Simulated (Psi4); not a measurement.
# A workflow on C2H2ClF (fluorochloroethylene)

We compute a geometry optimisation (TPSS-D3(BJ)/6-31+G*), then vibrational wavenumbers of C2H2ClF (fluorochloroethylene). 

The calculation is run with Psi4 1.11.

## Step 1: The structure to begin with

C2H2ClF: 6 atoms, total charge 0, spin state singlet. SMILES: `C=C(F)Cl`. The shape is that of a PBE0-D4/def2-TZVP optimisation. The run starts from this shape.

Bond lengths: C1–C2 1.318 Å, C2–F3 1.324 Å, C2–Cl4 1.709 Å, C1–H5 1.081 Å, C1–H6 1.079 Å. Angles: C1–C2–F3 122.7°, C1–C2–Cl4 125.5°, F3–C2–Cl4 111.8°, C2–C1–H5 119.5°, C2–C1–H6 120.5°, H5–C1–H6 120.1°.

## Step 2: A structure relaxation at TPSS-D3(BJ)/6-31+G(d) (density fitting, Cartesian functions) (run 1)

File job.dat:

```
memory 1600 MB

molecule {
  0 1
  C     -0.311700     0.672400     0.122900
  C      0.305000    -0.469200    -0.106800
  F      1.613300    -0.550900    -0.295000
  Cl    -0.446400    -2.001200    -0.200600
  H      0.261700     1.588400     0.162100
  H     -1.379800     0.696600     0.271100
}

set basis 6-31+G*
set reference rks
set geom_maxiter 60

e, wfn = optimize('tpss-d3(bj)', return_wfn=True)
```

Run with:

```
$ psi4 -n 1 job.dat job.out
```

job.out:

```text
[...]
  Running in c1 symmetry.
[...]
  Nuclear repulsion =  150.150093406506926
[...]
  Multiplicity = 1
[...]
  Nalpha       = 20
  Nbeta        = 20
[...]
    Number of basis functions: 84
[...]
   @DF-RKS iter   1:  -637.10985524517628    9.78705e-02   9.66256e-03 ADIIS/DIIS
[...]
   @DF-RKS iter   8:  -637.46056665976118   -4.54747e-13   4.20314e-09 DIIS
[...]
    Orbital Energies [Eh]
    ---------------------
    Doubly Occupied:
       1A   -101.037883     2A    -24.479104     3A    -10.151967
       4A    -10.027163     5A     -9.275260     6A     -7.057326
       7A     -7.045508     8A     -7.045162     9A     -1.178228
      10A     -0.831378    11A     -0.716677    12A     -0.567982
      13A     -0.488441    14A     -0.464968    15A     -0.438382
      16A     -0.396790    17A     -0.362866    18A     -0.329047
      19A     -0.305620    20A     -0.240740
[...]
  @DF-RKS Final Energy:  -637.46056665976118
   => Energetics <=
    Nuclear Repulsion Energy =            147.8608198392467727
    One-Electron Energy =               -1171.4615263993382541
    Two-Electron Energy =                 436.4017051677085988
    DFT Exchange-Correlation Energy =     -50.2567829725102442
    Empirical Dispersion Energy =          -0.0047822948681999
    VV10 Nonlocal Energy =                  0.0000000000000000
    Total Energy =                       -637.4605666597611844
[...]
 Multipole Moments:
 ------------------------------------------------------------------------------------
     Multipole            Electronic (a.u.)      Nuclear  (a.u.)        Total (a.u.)
 ------------------------------------------------------------------------------------
 L = 1.  Multiply by 2.5417464519 to convert [e a0] to [Debye]
 Dipole X            :          1.8304391           -2.1973263           -0.3668872
 Dipole Y            :         -4.1481925            4.5765690            0.4283765
 Dipole Z            :         -0.7789505            0.8835707            0.1046202
 Magnitude           :                                                    0.5736358
[...]
  -Total Gradient:
     Atom            X                  Y                   Z
    ------   -----------------  -----------------  -----------------
       1       -0.000060979124    -0.000115590337    -0.000006596963
       2        0.000431387288     0.000377421226    -0.000018257576
       3       -0.000245819875    -0.000021390053     0.000034051402
       4       -0.000159736552    -0.000194392322    -0.000001040416
       5       -0.000007512245     0.000001770578     0.000001984023
       6        0.000008678508    -0.000006172290    -0.000000182617
[...]
    Final optimized geometry and variables:
    Molecular point group: c1
    Full point group: C1
    Geometry (in Angstrom), charge = 0, multiplicity = 1:
    C           -0.492948223941     1.644829821779     0.277225544185
    C            0.127092919373     0.487365296424     0.044999909911
    F            1.462808067715     0.403303968104    -0.147149440576
    CL          -0.626430019203    -1.072998927719    -0.052061056027
    H            0.082578426679     2.565117681317     0.316714253985
    H           -1.566183874465     1.674773662007     0.426881432578
    Psi4 run time: 0:00:39.30
[...]
```

Standard output:

```text
Optimizer: Optimization complete!
```

Run time: 41 s. Hardware: 1 thread of AMD EPYC 9R45 (Zen 5), shared host; peak memory 0.99 GiB.

The path in brief:

```csv
step,energy from the first frame kept (eV),largest force (eV/Å)
0,0.0000,1.2596
1,-0.0365,0.3971
2,-0.0377,0.1214
3,-0.0379,0.0295
```

After the run. Bond lengths: C1–C2 1.333 Å, C2–F3 1.352 Å, C2–Cl4 1.735 Å, C1–H5 1.086 Å, C1–H6 1.084 Å. Angles: C1–C2–F3 122.6°, C1–C2–Cl4 126.0°, F3–C2–Cl4 111.4°, C2–C1–H5 119.7°, C2–C1–H6 120.6°, H5–C1–H6 119.7°.

## Step 3: The harmonic vibrations at TPSS-D3(BJ)/6-31+G(d) (density fitting, Cartesian functions) (run 2)

File c2h2clf.dat:

```
memory 1.6 GB

molecule geom {
  0 1
  C     -0.60471614     1.31963355     0.24060938
  C      0.56699343    -0.86765830    -0.19823416
  F      3.09112896    -1.02651057    -0.56134315
  Cl    -0.85695867    -3.81631892    -0.38165287
  H      0.48287227     3.05872582     0.31523277
  H     -2.63283636     1.37621951     0.52341823
  units au
  symmetry c1
}

set basis 6-31+G*
set t 600.0
set rotational_symmetry_number 1

e_tot, wfn = frequencies("tpss-d3(bj)", return_wfn=True)
print_variables()
```

Run with:

```
$ psi4 -i c2h2clf.dat -o c2h2clf.out -n 1
```

c2h2clf.out, cut to the lines that bear on the results:

```text
[...]
  Running in c1 symmetry.
[...]
  Nuclear repulsion =  147.860810654495964
[...]
  Multiplicity = 1
[...]
  Nalpha       = 20
  Nbeta        = 20
[...]
    Number of basis functions: 84
[...]
   @DF-RKS iter   1:  -637.12455846721537    6.35639e-03   9.44539e-03 ADIIS/DIIS
[...]
   @DF-RKS iter  12:  -637.46056637785352   -2.16005e-12   2.78143e-09 DIIS
[...]
  @DF-RKS Final Energy:  -637.46056637785352
   => Energetics <=
    Nuclear Repulsion Energy =            147.8615132746105019
    One-Electron Energy =               -1171.4628012469870555
    Two-Electron Energy =                 436.4023549861955189
    DFT Exchange-Correlation Energy =     -50.2568510748908821
    Empirical Dispersion Energy =          -0.0047823167816851
    VV10 Nonlocal Energy =                  0.0000000000000000
    Total Energy =                       -637.4605663778535245
[...]
 Multipole Moments:
[...]
  -Total Gradient:
     Atom            X                  Y                   Z
    ------   -----------------  -----------------  -----------------
       1       -0.000221173411    -0.000139672601     0.000009671208
       2        0.000408248734     0.000354184691     0.000011437101
       3       -0.000255760025    -0.000010287038    -0.000023689610
       4       -0.000154264263    -0.000201732407     0.000032664952
       5        0.000006785686     0.000050463578     0.000068363043
       6        0.000182209876    -0.000011322710    -0.000088453125
[...]
  ==> Harmonic Vibrational Analysis <==
[...]
  Freq [cm^-1]                 361.5826            417.0481            508.1371
[...]
  IR activ [km/mol]             0.0463              0.8424              1.3980
[...]
  Freq [cm^-1]                 678.0042            704.4712            828.1924
[...]
  IR activ [km/mol]            53.1778              0.2289             73.6467
[...]
  Freq [cm^-1]                 937.4172           1164.4847           1416.3202
[...]
  IR activ [km/mol]            60.3626             208.7384             4.1438
[...]
  Freq [cm^-1]                1682.4348           3177.9681           3277.5601
[...]
  IR activ [km/mol]            157.2097             2.0574              0.0635
[...]
  Total E_0, Enthalpy at 0 [K]                                                         -637.42604417 [Eh]
[...]
  Total H, Enthalpy at  600.00 [K]                                                     -637.41186297 [Eh]
[...]
```

On the terminal:

```text
Warning: used thermodynamics relations inappropriate for low-frequency modes: ['361.5826' '417.0481' '508.1371']
```

Run time: 5.7 min. Hardware: 1 thread of AMD EPYC 9R45 (Zen 5), shared host; peak memory 0.97 GiB.

## Step 4: What came out

| quantity | value |
| --- | --- |
| run 1, TPSS-D3(BJ)/6-31+G*: total energy at the end | -637.46057 Eh |
| run 1, TPSS-D3(BJ)/6-31+G*: dipole moment | 1.46 D |
| run 1, TPSS-D3(BJ)/6-31+G*: HOMO energy | -6.55 eV |
| run 1, TPSS-D3(BJ)/6-31+G*: LUMO energy | -1.13 eV |
| run 1, TPSS-D3(BJ)/6-31+G*: HOMO–LUMO gap | 5.42 eV |
| run 1, TPSS-D3(BJ)/6-31+G*: dispersion energy | -12.56 kJ/mol |
| run 2, TPSS-D3(BJ)/6-31+G*: lowest harmonic wavenumber | 362 cm⁻¹ |
| run 2, TPSS-D3(BJ)/6-31+G*: highest harmonic wavenumber | 3278 cm⁻¹ |
| run 2, TPSS-D3(BJ)/6-31+G*: zero-point energy | 90.6 kJ/mol |
| run 2, TPSS-D3(BJ)/6-31+G*: ideal-gas entropy at 600 K (symmetry number 1 as used) | 80.8 cal/(mol K) |

**Reading.** The optimisation (run 1, TPSS-D3(BJ)/6-31+G*) took 4 steps and changed the energy by -0.038 eV. All 12 modes (run 2, TPSS-D3(BJ)/6-31+G*) are real, so the shape is a minimum at this level.
